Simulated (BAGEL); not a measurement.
# C3H7 (SMILES C[CH]C): UHF/6-31G(d) (density fitting with qzvpp-jkfit, spherical functions)

What is the vertical electron affinity of C3H7 at UHF/6-31G* (density fitting with qzvpp-jkfit, spherical functions)? 

The results are computed with BAGEL 1.2.2.

2 further runs of the same task are left out: 2 set aside as unsound or not needed. Runs told in other sessions of the task aren't counted.

### Step 1. The molecule

C3H7 has 10 atoms, charge 0, and is taken as a doublet. SMILES: `C[CH]C`. Geometry: relaxed at PBE0-D4/def2-TZVP.

Bond lengths: C1–C2 1.481 Å, C2–C3 1.481 Å, C1–H4 1.096 Å, C1–H5 1.092 Å, C1–H6 1.102 Å, C2–H7 1.084 Å, C3–H8 1.096 Å, C3–H9 1.092 Å, C3–H10 1.102 Å. Some angles: C1–C2–C3 120.7°, C1–C2–H7 119.0°, C3–C2–H7 119.0°, C2–C1–H4 111.4°, C2–C1–H5 112.2°, C2–C1–H6 111.9°, C2–C3–H8 111.4°, C2–C3–H9 112.2°, C2–C3–H10 111.9°, H4–C1–H5 108.1°.

### Step 2. A single-point energy at UHF/6-31G(d) (density fitting with qzvpp-jkfit, spherical functions)

The input, input.json:

```json
{ "bagel": [

{
  "title": "molecule",
  "basis": "6-31gs.json",
  "df_basis": "qzvpp-jkfit",
  "angstrom": true,
  "geometry": [
    { "atom": "C", "xyz": [   -0.670800,    0.774700,   -0.789100 ] },
    { "atom": "C", "xyz": [    0.422000,   -0.150000,   -0.409900 ] },
    { "atom": "C", "xyz": [    0.462500,   -0.759500,    0.939200 ] },
    { "atom": "H", "xyz": [   -1.652400,    0.364700,   -0.523700 ] },
    { "atom": "H", "xyz": [   -0.672300,    0.993600,   -1.858600 ] },
    { "atom": "H", "xyz": [   -0.593400,    1.739600,   -0.262500 ] },
    { "atom": "H", "xyz": [    1.301400,   -0.211400,   -1.041000 ] },
    { "atom": "H", "xyz": [   -0.510700,   -1.180900,    1.217600 ] },
    { "atom": "H", "xyz": [    1.208800,   -1.552900,    1.010400 ] },
    { "atom": "H", "xyz": [    0.704900,   -0.018000,    1.717600 ] }
  ]
},
{ "title": "uhf", "nopen": 1 },
{ "title": "print", "file": "orbitals.molden", "orbitals": true }

]}
```

The basis set 6-31G* is read from a file made from the Basis Set Exchange's data (not shown).

Run with:

```
$ BAGEL_NUM_THREADS=1 BAGEL input.json > input.out
```

Log:

```text
* using 1 threads per process

  ===============================================================
  ===============================================================

  *** Geometry ***

  { "atom" : "C", "xyz" : [     -1.267628,      1.463971,     -1.491183 ] },
  { "atom" : "C", "xyz" : [      0.797464,     -0.283459,     -0.774599 ] },
  { "atom" : "C", "xyz" : [      0.873998,     -1.435247,      1.774831 ] },
  { "atom" : "H", "xyz" : [     -3.122583,      0.689183,     -0.989650 ] },
  { "atom" : "H", "xyz" : [     -1.270463,      1.877632,     -3.512245 ] },
  { "atom" : "H", "xyz" : [     -1.121363,      3.287368,     -0.496053 ] },
  { "atom" : "H", "xyz" : [      2.459290,     -0.399488,     -1.967205 ] },
  { "atom" : "H", "xyz" : [     -0.965083,     -2.231578,      2.300931 ] },
  { "atom" : "H", "xyz" : [      2.284301,     -2.934556,      1.909379 ] },
  { "atom" : "H", "xyz" : [      1.332068,     -0.034015,      3.245794 ] },

  Number of auxiliary basis functions:      351

  Since a DF basis is specified, we compute 2- and 3-index integrals:
    o Being stored without compression. Storage requirement is 0.009 GB

  Number of basis functions:       56
  Number of electrons      :       25

    * METHOD: MOLECULE                             0.09

  *** Open-shell HF ***

  === Nuclear Repulsion ===
    75.7220751360

      * DIIS with orbital gradients will be used.

  === UHF iteration (6-31gs.json) ===
      0       -117.53134770          0.03699613           0.03
      1       -117.62069893          0.01226296           0.03
      2       -117.63216465          0.00512598           0.03
      3       -117.63410124          0.00121486           0.03
      4       -117.63451179          0.00019354           0.03
      5       -117.63456929          0.00003951           0.03
      6       -117.63457825          0.00001918           0.03
      7       -117.63458182          0.00000899           0.03
      8       -117.63458370          0.00000249           0.03
      9       -117.63458391          0.00000096           0.03
     10       -117.63458394          0.00000041           0.03
     11       -117.63458395          0.00000017           0.03
     12       -117.63458395          0.00000007           0.03
     13       -117.63458395          0.00000004           0.03
     14       -117.63458395          0.00000002           0.03
     15       -117.63458395          0.00000001           0.03
    * SCF iteration converged.

    * S^2 (UHF) is 0.7638

    * Permanent dipole moment:
           (   -0.024735,    -0.038347,    -0.017837) a.u.

    * METHOD: UHF                                  0.56

    * METHOD: PRINT                                0.01

  ===============================================================
```

Wall time 0.82 s (1 thread of Arm Neoverse V2, shared host).

### Step 3. The singlet anion at the same level

The input, calc.json:

```json
{ "bagel" : [

{
  "title" : "molecule",
  "basis" : "6-31gs.json",
  "df_basis" : "qzvpp-jkfit",
  "angstrom" : true,
  "geometry" : [
    { "atom" : "C", "xyz" : [   -0.670800,    0.774700,   -0.789100 ] },
    { "atom" : "C", "xyz" : [    0.422000,   -0.150000,   -0.409900 ] },
    { "atom" : "C", "xyz" : [    0.462500,   -0.759500,    0.939200 ] },
    { "atom" : "H", "xyz" : [   -1.652400,    0.364700,   -0.523700 ] },
    { "atom" : "H", "xyz" : [   -0.672300,    0.993600,   -1.858600 ] },
    { "atom" : "H", "xyz" : [   -0.593400,    1.739600,   -0.262500 ] },
    { "atom" : "H", "xyz" : [    1.301400,   -0.211400,   -1.041000 ] },
    { "atom" : "H", "xyz" : [   -0.510700,   -1.180900,    1.217600 ] },
    { "atom" : "H", "xyz" : [    1.208800,   -1.552900,    1.010400 ] },
    { "atom" : "H", "xyz" : [    0.704900,   -0.018000,    1.717600 ] }
  ]
},
{
  "title" : "hf",
  "charge" : -1
},
{
  "title" : "print",
  "file" : "orbitals.molden",
  "orbitals" : true
}

]}
```

The basis set 6-31G* is read from a file made from the Basis Set Exchange's data (not shown).

Run with:

```
$ BAGEL_NUM_THREADS=1 BAGEL calc.json > calc.out
```

Log:

```text
* using 1 threads per process

  ===============================================================
  ===============================================================

  *** Geometry ***

  { "atom" : "C", "xyz" : [     -1.267628,      1.463971,     -1.491183 ] },
  { "atom" : "C", "xyz" : [      0.797464,     -0.283459,     -0.774599 ] },
  { "atom" : "C", "xyz" : [      0.873998,     -1.435247,      1.774831 ] },
  { "atom" : "H", "xyz" : [     -3.122583,      0.689183,     -0.989650 ] },
  { "atom" : "H", "xyz" : [     -1.270463,      1.877632,     -3.512245 ] },
  { "atom" : "H", "xyz" : [     -1.121363,      3.287368,     -0.496053 ] },
  { "atom" : "H", "xyz" : [      2.459290,     -0.399488,     -1.967205 ] },
  { "atom" : "H", "xyz" : [     -0.965083,     -2.231578,      2.300931 ] },
  { "atom" : "H", "xyz" : [      2.284301,     -2.934556,      1.909379 ] },
  { "atom" : "H", "xyz" : [      1.332068,     -0.034015,      3.245794 ] },

  Number of auxiliary basis functions:      351

  Since a DF basis is specified, we compute 2- and 3-index integrals:
    o Being stored without compression. Storage requirement is 0.009 GB

  Number of basis functions:       56
  Number of electrons      :       25

    * METHOD: MOLECULE                             0.09

  *** RHF ***

  === Nuclear Repulsion ===
    75.7220751360

      * DIIS with orbital gradients will be used.

  === RHF iteration (6-31gs.json) ===
      0       -117.32641512          0.02703056           0.01
      1       -117.47764550          0.01252721           0.01
      2       -117.51976196          0.00212633           0.01
      3       -117.52109168          0.00023613           0.01
      4       -117.52111280          0.00007575           0.01
      5       -117.52111528          0.00001518           0.01
      6       -117.52111546          0.00000453           0.01
      7       -117.52111548          0.00000144           0.01
      8       -117.52111548          0.00000036           0.01
      9       -117.52111548          0.00000012           0.01
     10       -117.52111548          0.00000004           0.01
     11       -117.52111548          0.00000001           0.02
    * SCF iteration converged.

    * Permanent dipole moment:
           (    0.265157,    -0.091354,    -0.254960) a.u.

    * METHOD: HF                                   0.22

    * METHOD: PRINT                                0.01

  ===============================================================
```

It took 0.48 s on 1 thread of Arm Neoverse V2, shared host.

### Step 4. Summary of results

Level: UHF/6-31G* (density fitting with qzvpp-jkfit, spherical functions).

| quantity | value |
| --- | --- |
| doublet C3H7: total energy | -117.63458 Eh |
| doublet C3H7: dipole moment | 0.12 D |
| doublet C3H7: ⟨S²⟩ | 0.764 |
| singlet anion: total energy | -117.52112 Eh |
| singlet anion: HOMO energy | 1.37 eV |
| singlet anion: LUMO energy | 12.13 eV |
| singlet anion: HOMO–LUMO gap (to an unbound level, set by the basis) | 10.76 eV |
| vertical electron affinity (to the singlet anion) | -3.088 eV |

**Reading.** The anion lies 3.09 eV (298 kJ/mol) above the neutral: the electron isn't bound at this level, and such a value depends on the basis. Without diffuse functions anions come out too high. Hartree–Fock misses the correlation that binds many anions. The HOMO (singlet anion) lies at positive energy, 1.37 eV: the electron is unbound at this level or held by a compact basis; values depend on the basis.
